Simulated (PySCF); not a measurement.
A species of formula C6H8 has this rotational fingerprint, computed with PBE0/pcSseg-1 in PySCF (dipole) on a GFN2-xTB geometry, gas phase:

* Rotational constants: A = 10751, B = 2334, C = 2110 MHz
* Dipole components: |μa| = 0.42 D, |μb| = 0.00 D, |μc| = 0.25 D
* Inertial defect: -24.01 u·Å²
* κ: -0.95

Question: Which candidate fits, each taken in the one conformer that was computed?
A. `C1=CCC=CC1` (1,4-cyclohexadiene)
B. `CC=C=C=CC`
C. `[CH2:1]=[CH:2]/[CH:3]=[CH:4]/[CH:5]=[CH2:6]` with C1–C2–C3–C4 180°, C3–C4–C5–C6 180° (hexatriene)
D. `[CH:1]1=[CH:2][CH:3]1[CH:4]1[CH2:5][CH2:6]1` with C2–C3–C4–C5 115°

Answer: D. It is C1=CC1C1CC1, a near-prolate asymmetric top, point group Cs. The candidates at the same level (rigid rotor, commonest isotopes):

```json
{"SMILES": "C=C/C=C/C=C", "A (MHz)": "26807", "B (MHz)": "1360", "C (MHz)": "1294", "μa (D)": "0.00", "μb (D)": "0.00", "μc (D)": "0.00", "Δ (u·Å²)": "0.00", "point group": "C2h", "rotor": "near-prolate asymmetric top"}
{"SMILES": "CC=C=C=CC", "A (MHz)": "20374", "B (MHz)": "1303", "C (MHz)": "1243", "μa (D)": "0.00", "μb (D)": "0.00", "μc (D)": "0.00", "Δ (u·Å²)": "-6.25", "point group": "C2h", "rotor": "near-prolate asymmetric top"}
{"SMILES": "C1=CCC=CC1", "A (MHz)": "5236", "B (MHz)": "4956", "C (MHz)": "2628", "μa (D)": "0.00", "μb (D)": "0.00", "μc (D)": "0.00", "Δ (u·Å²)": "-6.20", "point group": "D2h", "rotor": "asymmetric top"}
{"SMILES": "C1=CC1C1CC1", "A (MHz)": "10751", "B (MHz)": "2334", "C (MHz)": "2110", "μa (D)": "0.42", "μb (D)": "0.00", "μc (D)": "0.25", "Δ (u·Å²)": "-24.01", "point group": "Cs", "rotor": "near-prolate asymmetric top"}
```

`C1=CCC=CC1` has B 112 % too high; `C=C/C=C/C=C` has A 149 % too high; `CC=C=C=CC` has A 90 % too high. In the right answer the mirror of this Cs structure is the ac plane, so μb vanishes by symmetry. No structure here is proved a minimum.

Run times: 4 timed runs behind this (PBE0/pcSseg-1 NMR shielding; inputs of 14 atoms) took 12 to 24 s of wall time each, on one thread of Arm Neoverse V1 (where recorded). Some hosts were shared, so the times are rough.
